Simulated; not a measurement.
Antifluorite Na2Se, treated with PBE-D4 (PAW).

Run with plane-wave cutoff 520 eV, 8×8×8 k mesh, Fermi–Dirac smearing 0.01 eV, scalar-relativistic PAW data made under PBE.

The direct gap at Γ against volume; x = 100 ln(V/26.094 Å³). One gap is withheld.

| V (Å³/atom) | x | gap (eV) |
|---|---|---|
| 24.529 | -6.18 | 2.261 |
| 25.051 | -4.08 | 2.199 |
| 25.573 | -2.02 | 2.140 |
| 26.094 | 0.00 | 2.084 |
| 26.616 | 1.98 | 2.029 |
| 27.138 | 3.92 | 1.977 |
| 27.660 | 5.83 | ? |

Problem. Fit a straight line to the rows shown, give the volume deformation potential and predict the withheld gap.

Solution. Means of the 6 rows: x̄ = -1.063, ȳ = 2.1150 eV. Σ(x − x̄)(y − ȳ) = -2.0067 and Σ(x − x̄)² = 71.422, so the slope is -0.0281 eV per unit of x, and dE_g/d ln V = -2.8 eV. At x = 5.83: 2.1150 + (-0.0281) × (5.83 − (-1.063)) = 1.921 eV. The run gives 1.928 eV, 0.007 eV above the line.

Spin–orbit coupling is not included.
